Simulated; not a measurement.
fcc Ag, treated with PBEsol (plane waves, PAW).

Settings: plane-wave cutoff 520 eV, 18×18×18 k mesh, Fermi–Dirac smearing 0.1 eV, perturbation theory, force constants from a 6×6×6 q mesh, no spin polarisation, scalar-relativistic PAW data made under PBE.

Quasi-harmonic isothermal bulk modulus against temperature at zero pressure (zero-point motion included); the last value is withheld.

| T (K) | isothermal bulk modulus (GPa) |
|---|---|
| 300 | 107.2 |
| 400 | 102.9 |
| 500 | 98.5 |
| 600 | 93.9 |
| 700 | 89.0 |
| 800 | ? |

Task: Fit a straight line to the rows shown and predict the value at 800 K.

Result: Means: 500 K and 98.30 GPa. Σ(T − T̄)(y − ȳ) = -4540.0 and Σ(T − T̄)² = 100000, so the slope is -0.0454 GPa/K. At 800 K: 98.30 + (-0.0454) × 300 = 84.7 GPa. The run gives 83.9 GPa.

Anharmonicity beyond the change of volume is left out, and so is the electrons' share.
